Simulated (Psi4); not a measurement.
# BH2O (SMILES [BH]O): USCAN/cc-pVDZ (sweep point 5)

What is the vertical ionisation energy of BH2O at USCAN/cc-pVDZ (sweep point 5)? 

Program for the calculation: Psi4 1.11.

### 1 The system as given

BH2O: 4 atoms, total charge 0, spin state doublet. As SMILES, `[BH]O`. The shape is that of a PBE0-D4/def2-TZVP optimisation.

Bond lengths: B1–O2 1.333 Å, B1–H3 1.201 Å, O2–H4 0.961 Å. Angles: B1–O2–H4 114.6°, O2–B1–H3 121.0°.

### 2 The energy at USCAN/cc-pVDZ (sweep point 5)

bh2o.inp reads:

```
memory 1.6 GB

molecule molecule1 {
  0 2
  B     -0.006100    -0.485500     0.388300
  O      0.119700     0.544500    -0.448600
  H     -1.064200    -1.032400     0.540300
  H      1.006100     0.913200    -0.500300
  symmetry c1
}

set basis cc-pVDZ
set reference uks
set puream true
set scf_type pk
set dft_radial_points 99
set dft_spherical_points 590
set maxiter 150

energy('scan')
```

Started as:

```console
$ psi4 -i bh2o.inp -o bh2o.out -n 1
```

bh2o.out:

```text
[...]
  Running in c1 symmetry.
[...]
  Nuclear repulsion =   25.941696431051930
[...]
  Multiplicity = 2
[...]
  Nalpha       = 8
  Nbeta        = 7
[...]
    Number of basis functions: 38
[...]
   @UKS iter   1:  -101.05858968777402   -3.14815e-01   1.55508e-02 DIIS/ADIIS
[...]
   @UKS iter   9:  -101.19745554500983   -1.59172e-09   2.23610e-07 DIIS
[...]
   @S^2 Observed:                7.525340126E-01
[...]
    Orbital Energies [Eh]
    ---------------------
    Alpha Occupied:
       1A    -19.005265     2A     -6.674181     3A     -1.022842
       4A     -0.555066     5A     -0.399419     6A     -0.378986
       7A     -0.352412     8A     -0.164963
    Alpha Virtual:
       9A     -0.042146    10A      0.052245    11A      0.168930
      12A      0.173948    13A      0.281484    14A      0.313702
      15A      0.348220    16A      0.496120    17A      0.538836
      18A      0.632444    19A      0.638394    20A      0.741554
      21A      0.801515    22A      0.891412    23A      0.966187
      24A      1.040043    25A      1.180604    26A      1.278471
[...]
  @UKS Final Energy:  -101.19745554500983
   => Energetics <=
    Nuclear Repulsion Energy =             25.9416964310519305
    One-Electron Energy =                -188.7132698096032186
    Two-Electron Energy =                  74.9166011713461444
    DFT Exchange-Correlation Energy =     -13.3424833378046728
    Empirical Dispersion Energy =           0.0000000000000000
    VV10 Nonlocal Energy =                  0.0000000000000000
    Total Energy =                       -101.1974555450098308
[...]
 Multipole Moments:
 ------------------------------------------------------------------------------------
     Multipole            Electronic (a.u.)      Nuclear  (a.u.)        Total (a.u.)
 ------------------------------------------------------------------------------------
 L = 1.  Multiply by 2.5417464519 to convert [e a0] to [Debye]
 Dipole X            :          0.5690886           -0.1051617            0.4639270
 Dipole Y            :          0.1349703            0.2503438            0.3853141
 Dipole Z            :          0.0534118           -0.2436892           -0.1902774
 Magnitude           :                                                    0.6323770
[...]
```

Wall time 12 s (1 thread of Intel Xeon Platinum 8375C at 2.90GHz (Ice Lake), shared host); peak memory 0.87 GiB.

### 3 The singlet cation at the same level

calc.inp reads:

```
memory 1.6 GB

molecule molecule1 {
  1 1
  B     -0.006100    -0.485500     0.388300
  O      0.119700     0.544500    -0.448600
  H     -1.064200    -1.032400     0.540300
  H      1.006100     0.913200    -0.500300
  symmetry c1
}

set {
  basis                cc-pVDZ
  puream               true
  scf_type             pk
  dft_radial_points    99
  dft_spherical_points 590
}

result, w = energy("scan", return_wfn=True)
print_variables()
```

Started as:

```console
$ psi4 calc.inp calc.out -n 1
```

calc.out:

```text
[...]
  Running in c1 symmetry.
[...]
  Nuclear repulsion =   25.941696431051930
[...]
  Multiplicity = 1
[...]
  Nalpha       = 7
  Nbeta        = 7
[...]
    Number of basis functions: 38
[...]
   @RKS iter   1:  -100.76013418554231   -1.63592e-02   1.47393e-02 ADIIS/DIIS
[...]
   @RKS iter   8:  -100.88608475348464   -4.42306e-08   8.03768e-07 DIIS
[...]
    Orbital Energies [Eh]
    ---------------------
    Doubly Occupied:
       1A    -19.336472     2A     -7.077774     3A     -1.340734
       4A     -0.865640     5A     -0.706461     6A     -0.695372
       7A     -0.661063
[...]
  @RKS Final Energy:  -100.88608475348464
   => Energetics <=
    Nuclear Repulsion Energy =             25.9416964310519305
    One-Electron Energy =                -183.8287370418226772
    Two-Electron Energy =                  69.9886777220437040
    DFT Exchange-Correlation Energy =     -12.9877218647575887
    Empirical Dispersion Energy =           0.0000000000000000
    VV10 Nonlocal Energy =                  0.0000000000000000
    Total Energy =                       -100.8860847534846386
[...]
 Multipole Moments:
 ------------------------------------------------------------------------------------
     Multipole            Electronic (a.u.)      Nuclear  (a.u.)        Total (a.u.)
 ------------------------------------------------------------------------------------
 L = 1.  Multiply by 2.5417464519 to convert [e a0] to [Debye]
 Dipole X            :          0.7393922           -0.1051617            0.6342306
 Dipole Y            :         -0.8571522            0.2503438           -0.6068084
 Dipole Z            :          0.9454313           -0.2436892            0.7017421
 Magnitude           :                                                    1.1237913
[...]
```

Run time: 8.7 s. Hardware: 1 thread of Intel Xeon Platinum 8375C at 2.90GHz (Ice Lake), shared host; peak memory 0.86 GiB.

### 4 Outcome

Level: USCAN/cc-pVDZ (sweep point 5).

| quantity | value |
| --- | --- |
| doublet BH2O: total energy | -101.19746 Eh |
| doublet BH2O: dipole moment | 1.61 D |
| doublet BH2O: HOMO energy (highest over α and β) | -4.49 eV |
| doublet BH2O: LUMO energy (lowest over α and β) | -1.15 eV |
| doublet BH2O: ⟨S²⟩ | 0.753 |
| singlet cation: total energy | -100.88608 Eh |
| singlet cation: HOMO energy | -17.99 eV |
| singlet cation: LUMO energy | -11.92 eV |
| singlet cation: HOMO–LUMO gap | 6.07 eV |
| vertical ionisation energy (to the singlet cation) | 8.473 eV |

What this shows: Removing an electron at fixed nuclei costs 8.47 eV (818 kJ/mol). Only the singlet of the ionised species was computed; a triplet could lie lower.
